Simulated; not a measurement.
A run for the program: U-CCSD(T)/cc-pVDZ on C2H4 (SMILES C=C), a point of a bond scan (R = 1.987 Å).

Input:
```yaml
crystal:
  periodic: [false, false, false]
  atoms:
    - {symbol: C, position_ang: [-0.66203009, -0.00497945, -0.01848744]}
    - {symbol: C, position_ang: [1.32406018, 0.00995890, 0.03697488]}
    - {symbol: H, position_ang: [-1.23918624, 0.91176517, -0.00780313]}
    - {symbol: H, position_ang: [-1.22384631, -0.93029085, -0.06097800]}
    - {symbol: H, position_ang: [1.90121633, -0.90678572, 0.02629057]}
    - {symbol: H, position_ang: [1.88587640, 0.93527030, 0.07946544]}
basis:
  gaussian:
    orbitals: cc-pVDZ
correlation: {method: ccsd_t, electrons: outside_noble_gas}
scf: {omitted_lower_state_checks: [cluster_reference]}
magnetization: {spin_polarized: true, initial_magnetization: 0}
```

Output:

```
WARN dft: RAYON_NUM_THREADS=1 ignored (pool sized by the plan → 1); use --threads N
Functional definition: HF
these checks for a lower state are left out or cut short: cluster_reference
integrals: 0.02 GiB planned
435 factors; integrals over basis functions are off by at most 1.3e-3 eV
mean field: 0.08 GiB planned
mean field evaluation 1: about -2116.7228 eV, gradient 1.1e1 eV
mean field evaluation 2: about -2116.7227 eV, gradient 1.1e1 eV
mean field evaluation 4: about -2117.6640 eV, gradient 9.0e-1 eV
mean field evaluation 8: about -2117.6707 eV, gradient 1.6e-6 eV
mean field evaluation 16: about -2119.9609 eV, gradient 4.2e-2 eV
mean field evaluation 32: about -2119.9510 eV, gradient 5.0e-1 eV
mean field -2119.96057061 eV, -77.9071140092 hartree, gradient 8.1e-7 eV, S^2 1.119288; 6 other end points of the search recorded, 0 dependent functions left out
2 core orbitals not correlated
reference -2119.96057061 eV, -77.9071140092 hartree; 6, 6 occupied and 40, 40 virtual orbitals, 435 factors
second order -6.17144837 eV of doubles, -0.00000000 eV of singles
coupled cluster: 0.12 GiB planned
cycle   1  -6.94842395 eV  change   -7.8e-1 eV  update   7.9e-2
cycle   2  -7.32732365 eV  change   -3.8e-1 eV  update   4.3e-2
cycle   3  -7.44630123 eV  change   -1.2e-1 eV  update   2.9e-2
cycle   4  -7.49353322 eV  change   -4.7e-2 eV  update   1.9e-2
cycle   5  -7.50671449 eV  change   -1.3e-2 eV  update   1.2e-2
cycle   6  -7.53351144 eV  change   -2.7e-2 eV  update   9.1e-3
cycle   7  -7.55238064 eV  change   -1.9e-2 eV  update   5.7e-3
cycle   8  -7.55968343 eV  change   -7.3e-3 eV  update   2.3e-3
cycle   9  -7.56172641 eV  change   -2.0e-3 eV  update   8.0e-4
cycle  10  -7.56170976 eV  change    1.7e-5 eV  update   2.9e-4
cycle  11  -7.56170089 eV  change    8.9e-6 eV  update   1.1e-4
cycle  12  -7.56159624 eV  change    1.0e-4 eV  update   4.2e-5
cycle  13  -7.56158341 eV  change    1.3e-5 eV  update   1.6e-5
cycle  14  -7.56156334 eV  change    2.0e-5 eV  update   7.9e-6
cycle  15  -7.56156368 eV  change   -3.4e-7 eV  update   3.9e-6
coupled cluster: 0.12 GiB planned
perturbative correction -0.28023936 eV, -0.0102986066 hartree
WARN: the results are in doubt because among natural orbitals full CI differs from the method by -0.107 eV
Total energy: -2127.80237366 eV, -78.1952949559 hartree
In doubt: among natural orbitals full CI differs from the method by -0.107 eV
Checks for a lower state left out: cluster_reference
```

The run converged. Its determinant has ⟨S²⟩ = 1.12, a mixture of spin states.

Warnings raised: large difference.

Cost: around 1.7 core-seconds (rough).
